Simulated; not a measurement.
in.yaml

```yaml
crystal:
  periodic: [false, false, false]
  atoms:
    - {symbol: Mg, position_ang: [0.000000, 0.000000, -0.071924]}
    - {symbol: H, position_ang: [0.000000, 1.762466, 0.867170]}
    - {symbol: H, position_ang: [0.000000, -1.762466, 0.867170]}
basis:
  gaussian: {orbitals: aug-cc-pVTZ}
magnetization: {spin_polarized: true, initial_magnetization: 2}
hamiltonian: {xc: {name: PBE}}
correlation: {method: rpa, electrons: outside_noble_gas}
```

```sh
$ dft run in.yaml --threads 1 --pin off --events-out ev --progress --plain --max-ram 2393MiB
```

Problem. Roughly how long does this take on 1 thread of INTEL XEON PLATINUM 8581C, shared host, and how much host memory?

Solution. 1.8 s wall and 0.16 GiB.

```
527 factors; integrals over basis functions are off by at most 9.0e-4 eV
mean field evaluation 1: about -5468.7544 eV, gradient 6.1e0 eV
mean field evaluation 2: about -5468.7538 eV, gradient 6.1e0 eV
mean field evaluation 4: about -5469.1850 eV, gradient 2.9e-1 eV
mean field evaluation 8: about -5469.1866 eV, gradient 2.3e-2 eV
mean field evaluation 16: about -5469.1866 eV, gradient 1.4e-5 eV
mean field -5469.18658973 eV, -200.9889000249 hartree, gradient 1.1e-6 eV, S^2 2.014477; 0 other end points of the search recorded, 0 dependent functions left out
5 core orbitals not correlated: weight in the atoms' cores, before any rotation towards them, 1.000 or more for the frozen orbitals, at most 0.000 for the correlated occupied ones
reference -5458.71515474 eV, -200.6040818867 hartree; 3, 1 occupied and 88, 90 virtual orbitals, 527 factors
Total energy: -5462.80107038 eV, -200.7542365170 hartree
```

Hardware used: one thread of Intel Xeon Platinum 8581C. The machine was shared with other jobs. The program was a development build.
